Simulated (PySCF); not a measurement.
**The potential of point charges around `CCC1=C[PH2+]1`**

Species: `CCC1=C[PH2+]1`, charge +1. Coordinates (GFN2-xTB, Å) and charges (e) from the PBE0/pcSseg-1 density (PySCF):

```tsv
atom	x	y	z	Mulliken	IAO	Hirshfeld	ESP-fitted
C1	-1.717	-0.289	0.500	-0.2908	-0.4151	-0.0968	-0.2370
C2	-0.933	0.438	-0.595	-0.1652	-0.2772	-0.0359	0.0000
C3	0.501	0.384	-0.346	-0.1228	-0.0238	+0.0729	+0.0924
C4	1.695	0.952	-0.206	-0.1803	-0.2711	-0.0054	-0.2952
P5	1.788	-0.794	0.139	+0.4196	+0.7581	+0.4271	+0.3055
H6	-2.777	-0.261	0.270	+0.1695	+0.1829	+0.0746	+0.1239
H7	-1.563	0.187	1.465	+0.1455	+0.1600	+0.0552	+0.0942
H8	-1.408	-1.331	0.567	+0.1321	+0.1487	+0.0478	+0.0735
H9	-1.230	1.488	-0.654	+0.1893	+0.1984	+0.0852	+0.1181
H10	-1.147	-0.030	-1.561	+0.1927	+0.1966	+0.0820	+0.0923
H11	2.222	1.881	-0.269	+0.1594	+0.2336	+0.1259	+0.2956
H12	2.054	-1.101	1.456	+0.1756	+0.0539	+0.0834	+0.1699
H13	2.512	-1.523	-0.781	+0.1753	+0.0550	+0.0838	+0.1670
```

Points outside the species (Å): A (-0.2, 3.9, 3.4); B (-2.3, -3.8, 3.8); C (-5.7, -1.0, 0.4).

Problem. Find the potential V = 14.3996 V·Å × Σ q/r of each set of charges at these points.

Solution. In volts:

```tsv
point	nearest atom	distance (Å)	Mulliken	IAO	Hirshfeld	ESP-fitted
A	H7	4.40	+2.367	+2.389	+2.507	+2.472
B	H8	4.16	+2.381	+2.314	+2.268	+2.259
C	H6	3.02	+2.380	+2.220	+2.205	+2.234
```

Problem. How far are the other sets from the ESP-fitted one at these points?

Solution. Root-mean-square difference: Hirshfeld 0.027 V, IAO 0.058 V, Mulliken 0.126 V. The ESP scheme is a least-squares fit of atom-centred charges to the potential on four shells outside the van der Waals surface, with the total charge fixed.

Problem. What energy would a point charge of +2 e have at A in the field of the ESP charges, leaving out polarisation?

Solution. +4.945 eV = +477.1 kJ/mol, a repulsion. The total charge alone, placed at the mean of the coordinates, would give +5.561 eV.

The structure is a single GFN2-xTB conformer in the gas phase; no vibrational or solvent corrections.

The run behind these numbers computed NMR shieldings as well. Hardware: an Arm Neoverse V1 with one thread, no GPU, shared host. Cost: 11 s, 0.61 GiB resident at most.

Shape of the structure used: `[CH3:1][CH2:2][C:3]1=[CH:4][PH2+:5]1`: C1–C2–C3–C4 -128°.
